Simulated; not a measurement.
`CNC(O)(F)F` + CH₃OH → `COC(O)(F)F` + CH₃NH₂  (substitution at a C–N bond)

Gas-phase electronic energies from the program, PBE0-D4/def2-TZVP geometries. CCSD(T)/CBS is the MP2 limit (def2-TZVPP, def2-QZVPP) plus CCSD(T) − MP2 in def2-TZVPP, frozen cores. This one scheme is used for every species. Each species was taken in one conformer, which may not be the lowest.

`CNC(O)(F)F`:

Cartesian coordinates in Å:
```
C 0.212 -0.197 1.429
N -0.494 -0.278 0.160
C 0.158 0.279 -0.954
O -0.571 0.142 -2.091
F 0.413 1.608 -0.838
F 1.379 -0.305 -1.079
H 1.144 -0.755 1.361
H 0.439 0.830 1.735
H -0.404 -0.665 2.197
H -1.423 0.118 0.216
H -0.854 -0.777 -2.136
```

CH₃OH:

```xyz
6

C    -0.328   -0.111    0.081
O     0.657    0.754   -0.433
H    -1.293    0.368   -0.085
H    -0.214   -0.281    1.159
H    -0.339   -1.083   -0.428
H     1.517    0.353   -0.295
```

`COC(O)(F)F`:

Z-matrix (Å, degrees):
```
C
O 1 1.423
H 1 1.087 2 105.8
H 1 1.091 2 110.9 3 -119.0
H 1 1.092 2 110.7 3 118.7
C 2 1.353 1 115.9 3 -177.4
F 6 1.362 2 110.3 1 -55.9
O 6 1.346 2 110.2 1 -178.7
F 6 1.345 2 112.1 1 60.7
H 8 0.963 6 107.9 2 29.5
```

CH₃NH₂:

```xyz
7

C     0.087   -0.217    0.518
N    -0.150    0.622   -0.645
H     0.191   -1.292    0.310
H    -0.734   -0.093    1.227
H     0.997    0.113    1.023
H    -0.996    0.339   -1.122
H     0.606    0.529   -1.311
```

| species | CCSD(T)/CBS(def2) energy (Eh) |
| --- | --- |
| `CNC(O)(F)F` | -408.58143 |
| CH₃OH | -115.61712 |
| `COC(O)(F)F` | -428.44490 |
| CH₃NH₂ | -95.75281 |

(1) Work out ΔE.

Largest T1 diagnostic among the species: 0.011.

Results:

(1) ΔE = (-428.44490) + (-95.75281) − (-408.58143) − (-115.61712) = 0.00084 Eh = +0.02 eV.

At CCSD(T), def2-SVP lies −0.06 eV from the extrapolated value and def2-TZVPP −0.02 eV. Leaving LDA and LC-ωPBE aside and taking each functional with its dispersion term where it has one, the values, not all of them listed here, spread over 0.07 eV, from B97M-V to revPBE-D4. In def2-TZVPP, CCSD(T) changes the Hartree–Fock value by +0.08 eV (the triples alone add +0.00 eV) and MP2 changes it by +0.10 eV.

Wall-clock times of runs on species here (6 to 11 atoms): revPBE-D4/def2-TZVPP single point (4 runs), 0.85 to 2.6 s each on 2 to 4 threads; PBE0-D4/def2-TZVPP single point (4 runs), 1.1 to 3.2 s each on 2 to 4 threads; CCSD(T)/def2-SVP single point (4 runs), 0.55 to 10 s each on 2 to 4 threads; PBE0-D4/def2-TZVP relaxation (4 runs), 4.4 to 37 s each on 2 to 4 threads; CCSD(T)/def2-QZVPP single point, 87 s on 2 threads; CCSD(T)/def2-TZVPP single point (4 runs), 6.5 s to 5.2 min each on 2 to 4 threads. They ran on Arm Neoverse V1 or Arm Neoverse V2 (where recorded). Some hosts were shared with other jobs. The program was a development build.
